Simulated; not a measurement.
Input file:

```yaml
crystal:
  periodic: [false, false, false]
  atoms:
    - {symbol: C, position_ang: [0.107235, -0.354136, 1.640213]}
    - {symbol: Si, position_ang: [-0.057640, 0.313656, 0.046159]}
    - {symbol: C, position_ang: [0.018981, -0.366993, -1.533311]}
    - {symbol: H, position_ang: [0.102089, -0.146738, -2.560041]}
basis:
  gaussian: {orbitals: def2-SVP, fitting: {mean_field: def2-universal-jkfit}}
magnetization: {spin_polarized: false, initial_magnetization: 3}
correlation: {method: bccd, electrons: outside_noble_gas}
```

```sh
$ dft run in.yaml --threads 1 --pin off --events-out ev --progress --plain --max-ram 2393MiB
```

(1) Roughly how long does this take on 1 thread of AMD EPYC 9R14, shared host, and how much host memory?

```
296 factors; integrals over basis functions are off by at most 2.2e-1 eV
mean field evaluation 1: about -9923.4019 eV, gradient 1.6e1 eV
mean field evaluation 2: about -9923.4192 eV, gradient 1.8e1 eV
mean field evaluation 4: about -9925.3610 eV, gradient 3.1e0 eV
mean field evaluation 8: about -9925.7431 eV, gradient 3.6e-1 eV
mean field evaluation 16: about -9925.7499 eV, gradient 4.1e-2 eV
mean field evaluation 32: about -9925.7477 eV, gradient 1.9e-1 eV
mean field evaluation 64: about -9925.3949 eV, gradient 3.4e0 eV
mean field evaluation 96: about -9925.7271 eV, gradient 4.3e-1 eV
mean field evaluation 128: about -9923.9597 eV, gradient 6.5e-1 eV
mean field evaluation 160: about -9925.4397 eV, gradient 4.1e-1 eV
...
mean field -9925.78920731 eV, -364.7660254269 hartree, gradient 1.2e-6 eV, S^2 3.750000; 20 other end points of the search recorded, 0 dependent functions left out
...
determinant -9925.78920731 eV, -364.7660254269 hartree, with singles and doubles -9935.08470621 eV, -365.1076287108 hartree
determinant -9925.75665692 eV, -364.7648292223 hartree, with singles and doubles -9935.07707721 eV, -365.1073483502 hartree
determinant -9925.74787308 eV, -364.7645064223 hartree, with singles and doubles -9935.17260969 eV, -365.1108591041 hartree
determinant -9925.74729321 eV, -364.7644851121 hartree, with singles and doubles -9934.32194251 eV, -365.0795976621 hartree
determinant -9925.64257308 eV, -364.7606367184 hartree, with singles and doubles -9934.42684955 eV, -365.0834529247 hartree
determinant -9925.60690542 eV, -364.7593259562 hartree, with singles and doubles -9935.17547549 eV, -365.1109644206 hartree
determinant -9925.46964648 eV, -364.7542817832 hartree, with singles and doubles -9934.43148699 eV, -365.0836233474 hartree
determinant -9925.39270004 eV, -364.7514540536 hartree, with singles and doubles -9935.06155857 eV, -365.1067780509 hartree
determinant -9924.47706880 eV, -364.7178052262 hartree, with singles and doubles -9932.92013446 eV, -365.0280821665 hartree
determinant -9924.07850415 eV, -364.7031582457 hartree, with singles and doubles -9932.32219092 eV, -365.0061081465 hartree
determinant -9923.96299218 eV, -364.6989132590 hartree, with singles and doubles -9932.29143742 eV, -365.0049779763 hartree
determinant -9925.78920731 eV, -364.7660254269 hartree, with singles and doubles -9935.21549310 eV, -365.1124350407 hartree
determinant -9925.75665692 eV, -364.7648292223 hartree, with singles and doubles -9935.21408352 eV, -365.1123832394 hartree
determinant -9925.74787308 eV, -364.7645064223 hartree, with singles and doubles -9935.22576638 eV, -365.1128125764 hartree
determinant -9925.60690542 eV, -364.7593259562 hartree, with singles and doubles -9935.20868603 eV, -365.1121848852 hartree
determinant -9925.39270004 eV, -364.7514540536 hartree, with singles and doubles -9935.16839446 eV, -365.1107041973 hartree
unrestricted determinant -9928.09815847 eV, -364.8508778172 hartree, S^2 4.8567
7 core orbitals not correlated: weight in the atoms' cores, before any rotation towards them, 1.000 or more for the frozen orbitals, at most 0.000 for the correlated occupied ones
reference -9925.74787308 eV, -364.7645064223 hartree; 8, 5 occupied and 36, 39 virtual orbitals, 296 factors
second order -7.73895351 eV of doubles, -0.19604089 eV of singles
...
cycle  14  -9.54536508 eV  change    2.8e-4 eV  update   2.7e-4
cycle  15  -9.54555266 eV  change   -1.9e-4 eV  update   1.9e-4
cycle  16  -9.54551192 eV  change    4.1e-5 eV  update   1.3e-4
cycle  17  -9.54555765 eV  change   -4.6e-5 eV  update   9.6e-5
cycle  18  -9.54554105 eV  change    1.7e-5 eV  update   7.3e-5
cycle  19  -9.54550132 eV  change    4.0e-5 eV  update   4.8e-5
cycle  20  -9.54551200 eV  change   -1.1e-5 eV  update   3.4e-5
cycle  21  -9.54550274 eV  change    9.3e-6 eV  update   2.5e-5
cycle  22  -9.54549931 eV  change    3.4e-6 eV  update   1.7e-5
cycle  23  -9.54550131 eV  change   -2.0e-6 eV  update   1.1e-5
Total energy: -9935.29337440 eV, -365.1152971253 hartree
```

The singles that turn the determinant into the Brueckner one have T1 = 0.158.

## Answers

(1) 12 s wall and 0.16 GiB.
